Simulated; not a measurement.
Reaction (hydrogenolysis of a C–N bond): `NCSP` + H₂ → `CSP` + NH₃

Isolated molecules relaxed with PBE0-D4/def2-TZVP; ΔE leaves out vibrations. CBS: MP2 limit from def2 TZ/QZ plus the TZ coupled-cluster correction, frozen cores. This one scheme is used for every species. Functionals use def2-TZVPP. B3LYP here is the variant with VWN-RPA as its local correlation; programs differ in this. Each species was taken in one conformer, which may not be the lowest.

| level | ΔE (kJ/mol) | difference from CCSD(T)/CBS |
| --- | --- | --- |
| LDA (SPW92) | -63.0 | 18.4 |
| PBE-D4 | -69.6 | 11.8 |
| B3LYP-D4 | -76.7 | 4.7 |
| r2SCANh-D4 | -76.5 | 4.9 |
| r2SCAN0-D4 | -79.3 | 2.1 |
| ωB97M-V | -80.1 | 1.3 |
| PBE0 | -81.6 | -0.2 |
| r2SCANh | -78.1 | 3.3 |
| r2SCAN0 | -81.1 | 0.3 |
| RPA@PBE/def2-TZVPP | -79.2 | 2.2 |
| HF/def2-SVP | -91.2 | -9.8 |
| MP2/def2-SVP | -68.1 | 13.3 |
| MP2/def2-TZVPP | -78.2 | 3.2 |
| MP2/def2-QZVPP | -78.7 | 2.7 |
| SCS-MP2/def2-QZVPP | -82.4 | -1.0 |
| CCSD/CBS(def2) | -87.1 | -5.7 |
| CCSD(T)/CBS | -81.4 | 0 |

Largest T1 diagnostic among the species: 0.012.

From BLYP to BHLYP (50 % exact exchange), in def2-TZVPP and without D4, ΔE moves by −8.8 kJ/mol. In def2-TZVPP, CCSD(T) changes the Hartree–Fock value by +19.8 kJ/mol (the triples alone add +5.6 kJ/mol) and MP2 changes it by +22.5 kJ/mol.

CCSD(T)/CBS has its own doubt, a few kJ/mol and more with outer-core shells, so smaller differences from it don't rank the levels.

Wall-clock times of runs on species here (2 to 10 atoms): CCSD(T)/def2-SVP single point (4 runs), 0.1 to 4.5 s each; r2SCAN0-D4/def2-TZVPP single point (4 runs), 0.15 to 7.5 s each; wB97M-V/def2-TZVPP single point (4 runs), 0.15 to 17 s each; PBE0-D4/def2-TZVP vibrational analysis (4 runs), 0.15 s to 3.3 min each. They ran on 2 threads of AMD EPYC 7R13 or Arm Neoverse V1 (where recorded). Some hosts were shared, so the times are rough. The program was a development build.
